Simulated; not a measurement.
SrBr2: from a trial structure to a relaxed crystal

Computed with an electronic-structure code, DFT PBE, scalar-relativistic, plane waves, PAW.

The start puts SrBr2 on the sites of a reported ZnCl2 cell (P4_2/nmc, No. 137), with Sr in place of Zn, Br in place of Cl, at a guessed volume.

Input of the last, converged step (default PAW datasets):

```yaml
crystal:
  lattice:
    - [0.0, 3.7175964621, 3.7175964621]
    - [3.7175964621, 0.0, 3.7175964621]
    - [3.7175964621, 3.7175964621, 0.0]
  atoms:
    - { symbol: Sr, position: [0.0, 0.0, 0.0] }
    - { symbol: Br, position: [0.75, 0.75, 0.75] }
    - { symbol: Br, position: [0.25, 0.25, 0.25] }
basis:
  ecutwfc: 420
kpoints:
  mp_grid: { grid: [6, 6, 6] }
hamiltonian:
  xc: pbe
scf:
  occupations: { method: gaussian, width: 0.02 }
output:
  forces: true
  stress: true
  eigenvalues: true
relax:
  adjacent_minimum: "off"
  f_tol: 0.01
  max_steps: 80
  cell: { stress_tol: 0.05 }
```

Launched as:

```bash
dft run input.yaml --threads 1 --pin off --max-ram 2560MiB --backend cpu --events-out ev --progress --plain --runs-dir out
```

Time: 6 s on 1 thread of Arm Neoverse V1, with other jobs on the host, peak memory 0.34 GiB.

The program printed at the end:

```
SCF converged after 4 iterations
Free energy (F): -9116.997628 eV
Harris-Foulkes:  -9116.997628 eV  (|F-HF|=1.82e-11)
Internal energy: -9116.997628 eV  (E = F + TS)
E sigma→0 (E₀):  -9116.997628 eV
Fermi energy:    5.189527 eV
--- Per-component energies (eV) ---
  E_band       = -156.605475
  E_kinetic    = 511.764273
  E_local      = -1188.123934  (includes V_loc(G=0)·N_el)
  E_nonlocal   = 342.398098
  E_hartree    = 305.770844
  E_xc         = -703.320017
  E_vxc        = -370.385031  (∫ρ·V_xc dr)
  E_paw        = -7187.831587  (= ΣΔE_a)
  E_vpaw       = -63.800558  (= ΣTr[D̂ρ^β])
  E_aug_tail   = -0.000001  (compensation charges beyond the density's cutoff)
  E_ewald      = -1197.655303
  E_smearing   =  0.000000  (= −TS)
  E_closure    =  0.000000  (closes the sum)
  Σ components = -9116.997628   (vs F -9116.997628, Δ=0.00e0)
--- Forces (eV/Å), atoms counted from 1 ---
  atom   1  Sr     0.00000000     0.00000000     0.00000000
  atom   2  Br     0.00000000     0.00000000     0.00000000
  atom   3  Br     0.00000000     0.00000000     0.00000000
  max |Σ_I F_I| component: 2.89e-18 eV/Å
--- Stress (GPa, compression-positive) ---
        0.035267       0.000000       0.000000
        0.000000       0.035267       0.000000
        0.000000       0.000000       0.035267
  P = ⅓ Tr σ = 0.0353 GPa (0.353 kbar)
--- Relaxed structure (2 steps of the walk, 2 accepted, 1 SCFs on fresh bases) ---
  F+E_penalty+E_count = -9116.99762752 eV   max|allowed force component| = 6.264e-18 eV/Å   (the final SCF, on the basis selected at the relaxed cell)
  cell:  # Å, volume = 103.3403 Å³
    - [0.000000, 3.724602, 3.724602]
    - [3.724602, 0.000000, 3.724602]
    - [3.724602, 3.724602, 0.000000]
  atoms:
    - { symbol: Sr, position: [0.000000, 0.000000, 0.000000] }
    - { symbol: Br, position: [0.75, 0.75, 0.75] }
    - { symbol: Br, position: [0.250000, 0.250000, 0.250000] }
```

Absolute energies hang on the potentials; compare differences alone.

The result has space group Fm-3m (No. 225). Around Sr lie 8 Br at 3.23 Å; Br has 4 Sr at 3.23 Å and 6 Br at 3.72 Å.

Against the elements it lies at -2.138 eV/atom. Formation energies are uncorrected and refer to the elements' standard structures at the same level.

Symmetry constrained the relaxation, so the result can be a saddle point.